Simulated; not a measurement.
tert-butylamine + `C=C=C=N` → `CC=C=C=N` + `CC(C)N`  (formal exchange of groups at a C–C bond)

Gas-phase electronic energies from the program, PBE0-D4/def2-TZVP geometries. CCSD(T)/CBS adds triple-zeta CCSD(T) − MP2 to the extrapolated MP2 energy (def2 sets, frozen cores). Functionals use def2-TZVPP. HSE06 is defined as in plane-wave codes. Each species was taken in one conformer, which may not be the lowest.

`CC(C)(C)N`:

```xyz
16

C    -0.350    0.991   -1.086
C    -0.024   -0.104   -0.078
C    -1.194   -0.294    0.879
C     1.232    0.274    0.708
N     0.139   -1.353   -0.825
H    -1.247    0.730   -1.652
H     0.473    1.123   -1.795
H    -0.515    1.947   -0.584
H    -0.982   -1.094    1.595
H    -2.096   -0.564    0.326
H    -1.388    0.619    1.446
H     1.486   -0.509    1.429
H     1.097    1.208    1.262
H     2.084    0.404    0.035
H     0.368   -2.109   -0.189
H     0.918   -1.271   -1.470
```

`C=C=C=N`:

```xyz
7

C    -0.453   -1.322   -0.681
C    -0.036   -0.267   -0.029
C     0.351    0.789    0.565
N     0.773    1.724    1.247
H    -0.329   -2.326   -0.280
H    -0.939   -1.242   -1.651
H     0.633    2.644    0.828
```

`CC=C=C=N`:

Cartesian coordinates in Å:
```
C 0.985 1.347 -0.432
C 0.605 0.345 0.604
C -0.301 -0.594 0.459
C -1.185 -1.488 0.282
N -2.015 -2.399 0.241
H 2.052 1.268 -0.662
H 0.412 1.214 -1.349
H 0.824 2.362 -0.053
H 1.138 0.416 1.554
H -2.516 -2.471 -0.643
```

`CC(C)N`:

```xyz
13

C     0.457   -0.965   -0.888
C    -0.126    0.263   -0.213
C    -0.958   -0.114    0.999
N     0.967    1.127    0.217
H     1.054   -0.689   -1.762
H     1.105   -1.504   -0.192
H    -0.335   -1.639   -1.224
H    -0.791    0.763   -0.937
H    -1.789   -0.764    0.716
H    -1.378    0.773    1.481
H    -0.338   -0.635    1.733
H     1.526    1.416   -0.577
H     0.606    1.969    0.649
```

```csv
level,ΔE (kJ/mol),difference from CCSD(T)/CBS
LDA (SPW92),-10.7,-7.3
BLYP-D4,-10.6,-7.2
r2SCAN-D4,-9.9,-6.5
PBE0-D4,-11.6,-8.2
B2PLYP,-11.9,-8.5
BLYP,-19.5,-16.1
PBE0,-15.1,-11.7
r2SCAN0,-11.0,-7.6
HSE06,-15.4,-12.0
LC-ωPBE,-11.3,-7.9
CCSD/def2-SVP,-1.6,1.8
SCS-MP2/def2-TZVPP,-5.1,-1.7
CCSD/def2-TZVPP,-3.9,-0.5
CCSD(T)/def2-TZVPP,-2.6,0.8
MP2/def2-QZVPP,-4.6,-1.2
CCSD/CBS(def2),-4.7,-1.3
CCSD(T)/CBS,-3.4,0
```

Largest T1 diagnostic among the species: 0.016.

From BLYP to BHLYP (50 % exact exchange), in def2-TZVPP and without D4, ΔE moves by +4.9 kJ/mol. The D4 term adds +6.5 kJ/mol with B3LYP and +3.5 kJ/mol with PBE0; it sums over pairs of atoms, weighted by their polarisabilities, and B3LYP, whose exchange is more repulsive, gets the larger term. At CCSD(T), def2-SVP lies +3.1 kJ/mol from the extrapolated value and def2-TZVPP +0.8 kJ/mol.

B3LYP here is the variant with VWN-RPA as its local correlation; programs differ in this.

CCSD(T)/CBS has its own doubt, a few kJ/mol and more with outer-core shells, so smaller differences from it don't rank the levels.

Wall times of runs on species here (7 to 16 atoms): LC-wPBE/def2-TZVPP single point (3 runs), 1.6 to 3.2 s each; PBE0-D4/def2-TZVPP single point (4 runs), 1.8 to 6.5 s each; CCSD(T)/def2-SVP single point (4 runs), 1.6 to 10 s each; MP2/def2-QZVPP single point (4 runs), 12 to 42 s each; PBE0-D4/def2-TZVP relaxation (4 runs), 14 to 54 s each; PBE0-D4/def2-TZVP vibrational analysis (4 runs), 52 s to 5.1 min each. They ran on 2 to 4 threads of Arm Neoverse V1 or Arm Neoverse V2 (where recorded). Some hosts were shared with other jobs. The program was a development build.
